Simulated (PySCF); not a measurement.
Gas-phase reaction: 4 NH₂ + C₄H₈ (1-butene) ⇌ 3 CH₃NH₂ + HNC

Computed with PySCF (xtb for GFN2) and rigid-rotor harmonic-oscillator thermochemistry at 1 bar. † marks an energy on the PBE0/def2-TZVP geometry and frequencies; other levels use their own. MP2 freezes the core. 6-31G* has spherical d functions here. Open shells (unrestricted): NH₂ (multiplicity 2); the rest are closed-shell singlets. GFN2 has no spin-polarisation term. B3LYP is the form with VWN-RPA correlation. MP2 isn't extrapolated to the basis-set limit.

| level | ΔH°(298 K), kJ |
|---|---|
| B3LYP/def2-TZVP† | -587 |
| GFN2-xTB | -985 |
| HF/6-31G* | ___ |
| HF/def2-TZVP† | -336 |
| M06-2X/def2-TZVP† | ___ |
| MP2/def2-TZVPP† | -655 |
| PBE/def2-TZVP† | -619 |
| PBE0/def2-QZVP† | ___ |
| ωB97M-V/def2-TZVP† | ___ |

### Question
Fill in the missing entries.

### Answer

- HF/6-31G*, ΔH°(298 K), kJ: -339
- M06-2X/def2-TZVP†, ΔH°(298 K), kJ: -644
- PBE0/def2-QZVP†, ΔH°(298 K), kJ: -583
- ωB97M-V/def2-TZVP†, ΔH°(298 K), kJ: -629
